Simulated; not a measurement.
**Bulk modulus of pyrite SiP2 at several levels of theory**

No measured value is used here.

```
level (code)     value (GPa)  cell (Å³/atom)
---------------  -----------  --------------
LDA               …           15.14
PBEsol          120           15.36
r²SCAN          120           15.64
```

### Question
Fill in the missing entries.

### Answer

- LDA, value (GPa): 123

LDA, PBEsol, r²SCAN: the bulk modulus is −V dP/dV from two relaxed cells at ±2 % in volume. Each level is taken at its own relaxed cell. Cutoffs differ between the levels. The program's density-functional and Hartree–Fock values are scalar-relativistic unless marked +SOC, with PAW data made under PBE.
